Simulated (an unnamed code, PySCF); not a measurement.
System: sum formula Si$_{2}$H$_{3}$Cl$_{3}$, charge 0, multiplicity 1. SMILES: [Si]([SiH3])(Cl)(Cl)Cl
Geometry: optimised at B3LYP-D3(BJ)/def2-TZVP (unnamed code).


Wanted: enthalpy of formation at 298 K (from the atomisation energy, B3LYP-D3(BJ)/def2-TZVP harmonic zero-point and thermal terms from PySCF, and the atoms' enthalpies of formation in the G2/97 table, which holds older values for B and Si; no spin-orbit terms, and no core term in the frozen-core levels), in kJ/mol. Valence correlation only, unless marked. Open shells are spin-unrestricted. Spin-orbit coupling is left out. Non-relativistic. The coupled-cluster limit lacks core correlation, which all-electron functionals hold. CBS marks a two-point X^-3 extrapolation of the correlation energy; Hartree-Fock from the larger set.

```csv
level,program,enthalpy of formation at 298 K (kJ/mol)
HF/aug-cc-pV(D+d)Z,unnamed code,172.2
HF/aug-cc-pV(T+d)Z,unnamed code,132.7
SVWN5/def2-TZVPD,unnamed code,-760.8
B3LYP-D4/def2-TZVPD,unnamed code + dftd4,-434.5
PBE0/def2-QZVPP,unnamed code,-433.8
r2SCANh/def2-TZVPD,unnamed code,-466.4
CAM-B3LYP/def2-TZVPD,unnamed code,-409.9
```

**Question.** Predict the CCSD(T)/CBS(aug-cc-pV(T+d)Z,aug-cc-pV(Q+d)Z) result (unnamed code).

**Answer.** -486.4 kJ/mol, so CAM-B3LYP/def2-TZVPD differs from it by 76.5 kJ/mol.
